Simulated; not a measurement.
# One shape, several levels: NP (SMILES N#P)

We compute a comparison of 6 runs (BHLYP/STO-3G, SVWN5/STO-3G, wB97M-V/STO-3G, wB97X/STO-3G, CCSDT/STO-3G, CCSDTQ/STO-3G) of NP. 

The results are computed with an electronic-structure code.

### 1 The system as given

The species is NP (2 atoms), typed as a singlet with charge 0. As SMILES, `N#P`. The start is not the relaxed shape.

A long contact: N1–P2 2.236 Å.

### 2 The energy at BHLYP/STO-3G (run 1)

File molecule.yaml:

```yaml
crystal:
  periodic: [false, false, false]
  atoms:
    - {symbol: "N", position_ang: [0.000000, 0.000000, -0.745434]}
    - {symbol: P, position_ang: [0.000000, 0.000000, 1.490866]}
basis:
  gaussian: {orbitals: STO-3G}
hamiltonian: {xc: {name: BHLYP}}
accuracy: high
```

Started as:

```bash
$ dft run molecule.yaml --threads 1 --pin off --max-ram 2610MiB --events-out events.jsonl --progress --plain --runs-dir runs
```

Output:

```text
Warning: RAYON_NUM_THREADS=1 ignored (pool sized by the plan → 1); use --threads N
Functional definition: BHLYP
  name "BHLYP"
  parameter a = 0.5
  exchange = (1 - a)*b88_x + a*exact_x
  correlation = lyp_c
217 factors; integrals over basis functions are off by at most 1.3e-8 eV
mean field evaluation 1: about -10611.0595 eV, gradient 8.1e1 eV
mean field evaluation 2: about -10553.3001 eV, gradient 5.2e1 eV
mean field evaluation 4: about -10572.5419 eV, gradient 6.0e1 eV
mean field evaluation 8: about -10643.5329 eV, gradient 1.1e0 eV
mean field evaluation 16: about -10643.6363 eV, gradient 5.5e-6 eV
mean field -10643.63626322 eV, -391.1464181576 hartree, gradient 4.2e-8 eV, S^2 0.000000; 0 other end points of the search recorded, 0 dependent functions left out
reference -10643.63627692 eV, -391.1464186610 hartree; 11, 11 occupied and 3, 3 virtual orbitals, 217 factors
Total energy: -10643.63627692 eV, -391.1464186610 hartree
```

Run time: 0.36 s. Hardware: 1 thread of Intel Xeon 6975P-C (Granite Rapids), shared host.

### 3 A single-point energy at SVWN5/STO-3G (run 2)

File in.yaml:

```yaml
crystal:
  periodic: [false, false, false]
  atoms:
    - {symbol: "N", position_ang: [0.000000, 0.000000, -0.745434]}
    - {symbol: P, position_ang: [0.000000, 0.000000, 1.490866]}
basis:
  gaussian:
    orbitals: STO-3G
hamiltonian:
  xc: {name: SVWN5}
accuracy: high
```

Started as:

```bash
$ dft run in.yaml --threads 1 --pin off --max-ram 2610MiB --events-out events.jsonl --progress --plain --runs-dir runs
```

Output:

```text
Warning: RAYON_NUM_THREADS=1 ignored (pool sized by the plan → 1); use --threads N
Functional definition: SVWN5
  name "SVWN5"
  exchange = slater_x
  correlation = vwn5_c
217 factors; integrals over basis functions are off by at most 1.3e-8 eV
mean field evaluation 1: about -10559.6603 eV, gradient 8.7e1 eV
mean field evaluation 2: about -10498.9213 eV, gradient 4.0e1 eV
mean field evaluation 4: about -10516.5085 eV, gradient 5.2e1 eV
mean field evaluation 8: about -10599.4747 eV, gradient 2.4e-1 eV
mean field -10599.47538631 eV, -389.5235358644 hartree, gradient 1.4e-8 eV, S^2 0.000000; 0 other end points of the search recorded, 0 dependent functions left out
reference -10599.47538740 eV, -389.5235359047 hartree; 11, 11 occupied and 3, 3 virtual orbitals, 217 factors
Total energy: -10599.47538740 eV, -389.5235359047 hartree
```

Run time: 0.22 s. Hardware: 1 thread of Intel Xeon 6975P-C (Granite Rapids), shared host.

### 4 The energy at wB97M-V/STO-3G (run 3)

File input.yaml:

```yaml
crystal:
  periodic: [false, false, false]
  atoms:
    - symbol: "N"
      position_ang: [0.000000, 0.000000, -0.745434]
    - symbol: P
      position_ang: [0.000000, 0.000000, 1.490866]
basis:
  gaussian:
    orbitals: STO-3G
hamiltonian:
  xc: {name: wB97M-V}
accuracy: high
```

Started as:

```bash
$ dft run input.yaml --threads 1 --pin off --max-ram 2610MiB --events-out events.jsonl --progress --plain --runs-dir runs
```

Output, shortened:

```text
Warning: RAYON_NUM_THREADS=1 ignored (pool sized by the plan → 1); use --threads N
Functional definition: wB97M-V
  name "wB97M-V"
[...]
  gx(w, u) = 1 - cx + cx01*u + cx10*w
  gss(w, u) = css00 + css04*u^4 + css10*w + css20*w^2 + css43*w^4*u^3
  gos(w, u) = cos00 + cos10*w + (cos20 + cos21*u)*w^2 + (cos60 + cos61*u)*w^6
[...]
      + integral(e_c_pw_mod_opposite_spin*gos(b97_w_opposite, b97_u_opposite)) + vv10(b, c)
217 factors; integrals over basis functions are off by at most 1.3e-8 eV
98 factors; integrals over basis functions are off by at most 1.9e-9 eV
[...]
mean field -10645.61720944 eV, -391.2192165886 hartree, gradient 1.0e-8 eV, S^2 0.000000; 1 other end points of the search recorded, 0 dependent functions left out
reference -10645.61721095 eV, -391.2192166438 hartree; 11, 11 occupied and 3, 3 virtual orbitals, 217 factors
Total energy: -10645.61721095 eV, -391.2192166438 hartree
```

Wall time 3.6 s (1 thread of Intel Xeon 6975P-C (Granite Rapids), shared host); peak memory 0.2 GiB.

Runs 4 to 5 aren't shown in full; the table further down has their settings and results.

### 5 The energy at CCSDTQ/STO-3G (run 6)

File molecule.yaml:

```yaml
crystal:
  periodic: [false, false, false]
  atoms:
    - {symbol: N, position_ang: [0.000000, 0.000000, -0.745434]}
    - {symbol: P, position_ang: [0.000000, 0.000000, 1.490866]}
basis:
  gaussian: {orbitals: STO-3G}
correlation: {method: ccsdtq, frozen_orbitals: {"N": 1, P: 5}}
accuracy: high
scf: {omitted_lower_state_checks: [cluster_reference, increment]}
```

Started as:

```bash
$ dft run molecule.yaml --threads 1 --pin off --max-ram 2610MiB --events-out events.jsonl --progress --plain --runs-dir runs
```

Output:

```text
Warning: RAYON_NUM_THREADS=1 ignored (pool sized by the plan → 1); use --threads N
[... 16 lines left out ...]
6 core orbitals not correlated: weight in the atoms' cores, before any rotation towards them, 1.000 or more for the frozen orbitals, at most 0.000 for the correlated occupied ones
[... 209 lines left out ...]
WARN: these amplitudes may be one of several solutions (largest doubles amplitude 0.69, level shift 0.00 eV)
Total energy: -10625.20085357 eV, -390.4689293490 hartree
Checks for a lower state left out: cluster_reference, increment
```

It took 3.3 s on 1 thread of Intel Xeon 6975P-C (Granite Rapids), shared host; peak memory 0.15 GiB.

### 6 Overview of the runs

```
run           level  frozen core orbitals  energy (Eh)  wall time
  1    BHLYP/STO-3G                     –  -391.146419     0.36 s
  2    SVWN5/STO-3G                     –  -389.523536     0.22 s
  3  wB97M-V/STO-3G                     –  -391.219217      3.6 s
  4    wB97X/STO-3G                     –  -391.155451      4.5 s
  5    CCSDT/STO-3G                     6  -390.458240      0.5 s
  6   CCSDTQ/STO-3G                     6  -390.468929      3.3 s
```

### 7 Summary of results

| quantity | value |
| --- | --- |
| run 6: total energy | -390.46893 Eh |
| run 6: correlation energy (6 core orbitals frozen) | -140.4 mEh |
| run 6: T1 diagnostic | 0.119 |

In words: Totals of different functionals can't be ranked against each other. All runs together took 13 s, the longest 4.5 s.
